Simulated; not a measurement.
C4H7FO, SMILES FC1CCOC1, a single point from an input written key by key

Run with the Python package of the program (0.2.0).

`c4h7fo.py`
```python
# -*- coding: utf-8 -*-
"""Run C4H7FO from an input written out key by key."""

import dft as az
import numpy as np

DECK = """
crystal:
  periodic: [false, false, false]
  atoms:
    - { symbol: F, position_ang: [-1.3724, -0.6247, 1.6687] }
    - { symbol: C, position_ang: [-0.9189, -0.2695, 0.4319] }
    - { symbol: C, position_ang: [0.331, -0.9774, 0.0609] }
    - { symbol: C, position_ang: [0.981, -0.035, -0.9397] }
    - { symbol: O, position_ang: [0.664, 1.2806, -0.4627] }
    - { symbol: C, position_ang: [-0.4352, 1.1731, 0.4375] }
    - { symbol: H, position_ang: [-1.7648, -0.3863, -0.2854] }
    - { symbol: H, position_ang: [0.0937, -1.99, -0.3988] }
    - { symbol: H, position_ang: [0.9853, -1.1881, 0.9078] }
    - { symbol: H, position_ang: [2.0743, -0.1686, -1.046] }
    - { symbol: H, position_ang: [0.5374, -0.1613, -1.9494] }
    - { symbol: H, position_ang: [-1.1799, 1.8587, 0.115] }
    - { symbol: H, position_ang: [-0.1103, 1.5274, 1.4253] }
basis:
  gaussian: { orbitals: cc-pVDZ, nuclear_model: gaussian }
correlation:
  method: mp2
output:
  forces: true
"""

session = az.Session.from_yaml(DECK)
rep = session.plan(threads=1).execute().report

print(f"E = {rep['free_energy_ev']:.6f} eV = {rep['free_energy_ev'] / 27.211386246:.7f} Ha")
print("converged:", rep["converged"], " doubts:", rep["published_state_doubts"] or "none")
symbols = ["F", "C", "C", "C", "O", "C", "H", "H", "H", "H", "H", "H", "H"]
parts = rep["correlation"]
for name in ("random_phase", "coupled_cluster", "perturbative"):
    if name in parts:
        print(f"{name:16s} {parts[name]['energy']['hartree']:12.7f} Ha")
if "second_order" in parts:
    pair = parts["second_order"]
    print(f"MP2 same spin {pair['same_spin']['hartree']:.7f} Ha, opposite spin {pair['opposite_spin']['hartree']:.7f} Ha")

print("forces (eV/A)")
for symbol, f in zip(symbols, rep["forces_ev_ang"]):
    print(f"  {symbol:2s} {f[0]:9.4f} {f[1]:9.4f} {f[2]:9.4f}")
charges = rep["charge_distribution"]
print("dipole moment", round(4.803205 * float(np.linalg.norm(charges["dipole_moment_e_ang"])), 3), "D")
print("Mulliken:", [(s, round(q, 3)) for s, q in zip(symbols, charges["mulliken_charges_e"])])
```

`python c4h7fo.py` gives:
```text
E = -9000.386257 eV = -330.7580943 Ha
converged: True  doubts: none
MP2 same spin -0.2313548 Ha, opposite spin -0.6864774 Ha
forces (eV/A)
  F    -0.5035   -0.3745    0.9071
  C    -0.3724    1.0573    0.0525
  C     0.3342   -2.6155   -1.7082
  C    -0.2176    0.1413   -0.3137
  O     0.4087   -0.2213   -0.1354
  C     0.8443    0.4629    0.0536
  H     0.4893   -0.1911    0.0835
  H     0.3700    0.8535    0.3309
  H     0.0139    0.3084    0.5571
  H    -0.1485    0.1494    0.1855
  H     0.0287   -0.0987    0.0221
  H    -1.2391    0.9474   -0.4876
  H    -0.0079   -0.4192    0.4525
dipole moment 1.354 D
Mulliken: [('F', -0.246), ('C', 0.154), ('C', -0.128), ('C', 0.142), ('O', -0.377), ('C', 0.173), ('H', 0.031), ('H', 0.051), ('H', 0.06), ('H', 0.047), ('H', 0.029), ('H', 0.026), ('H', 0.038)]
```

Caveats:
- These settings explore the input space; basis and method may be short of convergence.
- The geometry is a force-field or estimated start, not a minimum of this method, and the basis set is short of its limit.
- Finished in 3.9 s on 1 thread of Intel(R) Xeon(R) 6975P-C (Granite Rapids) (shared host), peak memory 0.35 GiB.

(A comment or docstring line of the script was reworded after the run, the code is as it ran; lines on the test bed's own set-up are left out of the output.)
